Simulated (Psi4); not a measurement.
**C2H8Si (dimethylsilane): MP2/def2-SVP**

Aim: the energy change on altering one bond length of C2H8Si (dimethylsilane) at MP2/def2-SVP, from 2 runs. 

Program for the calculation: Psi4 1.11.

2 further runs of the same task are left out: 2 set aside as unsound or not needed.

## 1. The system as given

The species is C2H8Si (11 atoms), meant as a singlet with charge 0. As SMILES, `C[SiH2]C`. Geometry: relaxed at PBE0-D4/def2-TZVP.

Bond lengths: C1–Si2 1.872 Å, Si2–C3 1.872 Å, C1–H4 1.092 Å, C1–H5 1.093 Å, C1–H6 1.093 Å, Si2–H7 1.491 Å, Si2–H8 1.491 Å, C3–H9 1.093 Å, C3–H10 1.092 Å, C3–H11 1.093 Å. Some angles: C1–Si2–C3 111.5°, C1–Si2–H7 109.5°, C1–Si2–H8 109.5°, C3–Si2–H7 109.5°, C3–Si2–H8 109.5°, Si2–C1–H4 111.0°, Si2–C1–H5 110.9°, Si2–C1–H6 110.9°, Si2–C3–H9 110.9°, Si2–C3–H10 111.0°.

## 2. The energy at MP2/def2-SVP

Contents of c2h8si.inp:

```
memory 1600 MB

molecule {
  0 1
  C
  Si 1 R2
  C 2 R3 1 A3
  H 1 R4 2 A4 3 D4
  H 1 R5 4 A5 2 D5
  H 1 R6 4 A6 5 D6
  H 2 R7 1 A7 4 D7
  H 2 R8 7 A8 3 D8
  H 3 R9 2 A9 8 D9
  H 3 R10 9 A10 2 D10
  H 3 R11 10 A11 9 D11

  R2 = 1.871842
  R3 = 1.871933
  A3 = 111.46415
  R4 = 1.09234
  A4 = 111.03443
  D4 = -179.99469
  R5 = 1.092952
  A5 = 107.9583
  D5 = 121.73622
  R6 = 1.09287
  A6 = 107.96332
  D6 = 116.52296
  R7 = 1.4913
  A7 = 109.49062
  D7 = 58.71841
  R8 = 1.491244
  A8 = 107.33853
  D8 = -118.7562
  R9 = 1.092962
  A9 = 110.87928
  D9 = 178.73457
  R10 = 1.092443
  A10 = 107.9592
  D10 = 121.83466
  R11 = 1.092952
  A11 = 107.96117
  D11 = -116.52088
  symmetry c1
}

set puream true
set e_convergence 1e-09
set d_convergence 1e-08
set scf_type pk
set num_frozen_docc 7
set mp2_type conv

e_tot, wfn = energy('mp2/def2-SVP', return_wfn=True)
```

Command:

```sh
$ psi4 c2h8si.inp c2h8si.out -n 1
```

c2h8si.out:

```text
[...]
  Running in c1 symmetry.
[...]
  Nuclear repulsion =  114.158506180602885
[...]
  Multiplicity = 1
[...]
  Nalpha       = 17
  Nbeta        = 17
[...]
    Number of basis functions: 86
[...]
   @RHF iter   1:  -369.07881981021472   -5.96753e-01   4.78143e-03 ADIIS/DIIS
[...]
   @RHF iter  10:  -369.19228020180742   -1.13687e-12   1.77901e-09 DIIS
[...]
    Orbital Energies [Eh]
    ---------------------
    Doubly Occupied:
       1A    -68.738098     2A    -11.210626     3A    -11.210599
       4A     -6.110137     5A     -4.220389     6A     -4.220282
       7A     -4.220136     8A     -0.950968     9A     -0.919353
      10A     -0.669828    11A     -0.572584    12A     -0.568340
      13A     -0.547556    14A     -0.547357    15A     -0.452922
      16A     -0.448658    17A     -0.443208
[...]
  @RHF Final Energy:  -369.19228020180742
   => Energetics <=
    Nuclear Repulsion Energy =            114.1585061806028847
    One-Electron Energy =                -734.5994930661795479
    Two-Electron Energy =                 251.2487066837692282
    Total Energy =                       -369.1922802018074208
[...]
 Multipole Moments:
 ------------------------------------------------------------------------------------
     Multipole            Electronic (a.u.)      Nuclear  (a.u.)        Total (a.u.)
 ------------------------------------------------------------------------------------
 L = 1.  Multiply by 2.5417464519 to convert [e a0] to [Debye]
 Dipole X            :          0.0001927           -0.0001637            0.0000290
 Dipole Y            :          1.0859207           -1.3227757           -0.2368550
 Dipole Z            :          0.7391969           -0.9008423           -0.1616454
 Magnitude           :                                                    0.2867569
[...]
	SCS-MP2 Total Energy (a.u.)        :  -369.60345913136723
	SOS-MP2 Total Energy (a.u.)        :  -369.60911731526096
	SCSN-MP2 Total Energy (a.u.)       :  -369.33170498769732
[...]
	SOS-PI-MP2 Total Energy (a.u.)     :  -369.64118170860354
[...]
	MP2 Total Energy (a.u.)            :  -369.59214276357977
[...]
```

It took 5.7 s on 1 thread of Intel Xeon Platinum 8259CL at 2.50GHz (Skylake/Cascade Lake), shared host; peak memory 0.41 GiB.

## 3. The distorted shape

Contents of c2h8si.dat:

```
memory 1600 mb

molecule mol {
  0 1
  C     -0.926435     0.425019    -1.335867
  Si    -0.185435    -1.195381    -0.762267
  C      1.470365    -0.934481     0.071033
  H     -1.892035     0.264719    -1.820767
  H     -0.267935     0.922419    -2.052467
  H     -1.204900     1.644900     0.182100
  H     -0.016135    -2.106381    -1.930767
  H     -1.121335    -1.861481     0.188633
  H      2.181965    -0.466981    -0.614267
  H      1.896365    -1.884181     0.402733
  H      1.368565    -0.286981     0.945633
  symmetry c1
}

set puream true
set e_convergence 1e-09
set d_convergence 1e-08
set scf_type pk
set num_frozen_docc 7
set mp2_type conv

energy('mp2/def2-SVP')
```

Command:

```sh
$ psi4 -i c2h8si.dat -o c2h8si.out -n 1
```

c2h8si.out:

```text
[...]
  Running in c1 symmetry.
[...]
  Nuclear repulsion =  111.857844306920299
[...]
  Multiplicity = 1
[...]
  Nalpha       = 17
  Nbeta        = 17
[...]
    Number of basis functions: 86
[...]
   @RHF iter   1:  -368.89424091828670   -7.61408e-01   5.02926e-03 DIIS/ADIIS
[...]
   @RHF iter  12:  -369.05097140960282   -3.46745e-12   2.31304e-09 DIIS
[...]
    Orbital Energies [Eh]
    ---------------------
    Doubly Occupied:
       1A    -68.750344     2A    -11.284448     3A    -11.213504
       4A     -6.122060     5A     -4.232416     6A     -4.232130
       7A     -4.232073     8A     -0.948241     9A     -0.910406
      10A     -0.676695    11A     -0.588544    12A     -0.565051
      13A     -0.557883    14A     -0.487366    15A     -0.463266
      16A     -0.452136    17A     -0.377876
[...]
  @RHF Final Energy:  -369.05097140960282
   => Energetics <=
    Nuclear Repulsion Energy =            111.8578443069202990
    One-Electron Energy =                -729.6287575650814006
    Two-Electron Energy =                 248.7199418485582214
    Total Energy =                       -369.0509714096028233
[...]
 Multipole Moments:
 ------------------------------------------------------------------------------------
     Multipole            Electronic (a.u.)      Nuclear  (a.u.)        Total (a.u.)
 ------------------------------------------------------------------------------------
 L = 1.  Multiply by 2.5417464519 to convert [e a0] to [Debye]
 Dipole X            :         -0.3649063            0.5944141            0.2295078
 Dipole Y            :         -1.9927983            1.8679765           -0.1248218
 Dipole Z            :         -1.0718957            0.7444469           -0.3274487
 Magnitude           :                                                    0.4188997
[...]
	SCS-MP2 Total Energy (a.u.)        :  -369.47401441287485
	SOS-MP2 Total Energy (a.u.)        :  -369.48103932603033
	SCSN-MP2 Total Energy (a.u.)       :  -369.18855360650588
[...]
	SOS-PI-MP2 Total Energy (a.u.)     :  -369.51412147344786
[...]
	MP2 Total Energy (a.u.)            :  -369.45996458656367
[...]
```

Wall time 5.7 s (1 thread of Intel Xeon Platinum 8259CL at 2.50GHz (Skylake/Cascade Lake), shared host); peak memory 0.41 GiB.

## 4. What came out

At MP2/def2-SVP, 7 core orbitals frozen:

| quantity | value |
| --- | --- |
| first shape: total energy | -369.59214 Eh |
| first shape: HOMO energy (Hartree–Fock orbitals) | -12.06 eV |
| first shape: LUMO energy (Hartree–Fock orbitals) | 4.49 eV |
| first shape: HOMO–LUMO gap (Hartree–Fock orbitals) | 16.55 eV |
| first shape: correlation energy (7 core orbitals frozen) | -399.9 mEh |
| distorted shape: total energy | -369.45996 Eh |
| distorted shape: HOMO energy (Hartree–Fock orbitals) | -10.28 eV |
| distorted shape: LUMO energy (Hartree–Fock orbitals) | 1.76 eV |
| distorted shape: HOMO–LUMO gap (Hartree–Fock orbitals) | 12.04 eV |
| distorted shape: correlation energy (7 core orbitals frozen) | -409.0 mEh |
| energy change with the C1–H6 bond stretched from 1.093 to 1.967 Å | 3.597 eV |

**Reading.** With the C1–H6 bond stretched from 1.093 to 1.967 Å the energy rises by 3.60 eV (83 kcal/mol). The first shape isn't relaxed at this level, so the change isn't measured from a minimum. A restricted reference can't describe the breaking bond well at this length.
